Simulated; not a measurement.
Structure relaxation of Zr₃Zn

Level of theory: DFT r2SCAN, scalar-relativistic, plane waves, PAW.

Zr₃Zn was placed on the BiF3 (D0_3) structure type (Fm-3m, No. 225), with Zn in place of Bi, Zr in place of F, at a guessed volume.

The final relaxation ran on this input, with the default PAW datasets:

```yaml
crystal:
  lattice:
    - [0.0, 3.4451587865, 3.4451587865]
    - [3.4451587865, 0.0, 3.4451587865]
    - [3.4451587865, 3.4451587865, 0.0]
  atoms:
    - { symbol: Zr, position: [0.5, 0.5, 0.5] }
    - { symbol: Zr, position: [0.25, 0.25, 0.25] }
    - { symbol: Zr, position: [0.75, 0.75, 0.75] }
    - { symbol: Zn, position: [0.0, 0.0, 0.0] }
basis:
  ecutwfc: 500
kpoints:
  mp_grid: { grid: [12, 12, 12] }
hamiltonian:
  xc: r2scan
scf:
  occupations: { method: gaussian, width: 0.1 }
output:
  forces: true
  stress: true
  eigenvalues: true
relax:
  adjacent_minimum: "off"
  f_tol: 0.01
  max_steps: 80
  cell: { stress_tol: 0.05 }
```

Launched as:

```bash
dft run input.yaml --threads 1 --pin off --max-ram 2560MiB --backend cpu --events-out ev --progress --plain --runs-dir out
```

It took 90 s on 1 thread of Arm Neoverse V2 (shared host), peak memory 0.69 GiB.

The program printed at the end:

```
SCF converged after 4 iterations
Free energy (F): -15910.585754 eV
Harris-Foulkes:  -15910.585754 eV  (|F-HF|=1.82e-12)
Internal energy: -15910.564004 eV  (E = F + TS)
E sigma→0 (E₀):  -15910.574879 eV
Entropy (-TS):   -0.021750 eV (-5.438 meV/atom)
Fermi energy:    13.812100 eV
--- Per-component energies (eV) ---
  E_band       = -230.149626
  E_kinetic    = 1129.722368
  E_local      = -3401.710000  (includes V_loc(G=0)·N_el)
  E_nonlocal   = 854.161220
  E_hartree    = 1240.024809
  E_xc         = -591.292759
  E_vxc        = -688.525986  (∫ρ·V_xc dr)
  E_paw        = -10758.289755  (= ΣΔE_a)
  E_vpaw       = -644.997587  (= ΣTr[D̂ρ^β])
  E_aug_tail   = -0.000019  (compensation charges beyond the density's cutoff)
  E_vtau       = 41.150614  (kinetic-family band-sum trace: ∫τ·v_τ [+ j·A + Jᵃ·Aᵃ] dr)
  E_ewald      = -4382.503025
  E_core_change = -0.676844  (= ΣΔE_core)
  E_smearing   = -0.021750  (= −TS)
  E_closure    = 0.000000  (closes the sum)
  Σ components = -15910.585754   (vs F -15910.585754, Δ=0.00e0)
--- Forces (eV/Å), atoms counted from 1 ---
  atom   1  Zr     0.00000000     0.00000000     0.00000000
  atom   2  Zr     0.00000000     0.00000000     0.00000000
  atom   3  Zr     0.00000000     0.00000000     0.00000000
  atom   4  Zn     0.00000000     0.00000000     0.00000000
  max |Σ_I F_I| component: 3.70e-17 eV/Å
--- Stress (GPa, compression-positive) ---
       -0.000580       0.000000       0.000000
        0.000000      -0.000580       0.000000
        0.000000       0.000000      -0.000580
  P = ⅓ Tr σ = -0.0006 GPa (-0.006 kbar)
--- Relaxed structure (3 steps of the walk, 2 accepted, 1 SCFs on fresh bases) ---
  F+E_penalty+E_count = -15910.58575418 eV   max|allowed force component| = 3.701e-17 eV/Å   (the final SCF, on the basis selected at the relaxed cell)
  cell:  # Å, volume = 81.6819 Å³
    - [0.000000, 3.443753, 3.443753]
    - [3.443753, 0.000000, 3.443753]
    - [3.443753, 3.443753, 0.000000]
  atoms:
    - { symbol: Zr, position: [0.5, 0.5, 0.5] }
    - { symbol: Zr, position: [0.25, 0.25, 0.25] }
    - { symbol: Zr, position: [0.75, 0.75, 0.75] }
    - { symbol: Zn, position: [0.000000, 0.000000, 0.000000] }
```

Absolute energies hang on the potentials; compare differences alone.

The result has space group Fm-3m (No. 225). Zr on Wyckoff site b (1 atom of the primitive cell) has 8 Zr at 2.98 Å and 6 Zn at 3.44 Å; Zr on Wyckoff site c (2 atoms of the primitive cell) is coordinated by 4 Zn at 2.98 Å, 4 Zr at 2.98 Å and 6 Zr at 3.44 Å; Zn has 8 Zr at 2.98 Å and 6 Zr at 3.44 Å.

Against the elements it lies at 0.04 eV/atom. Formation energies are uncorrected and refer to the elements' standard structures at the same level.

For metals, differences of a few meV/atom aren't resolved.

Symmetry constrained the relaxation, so the result can be a saddle point.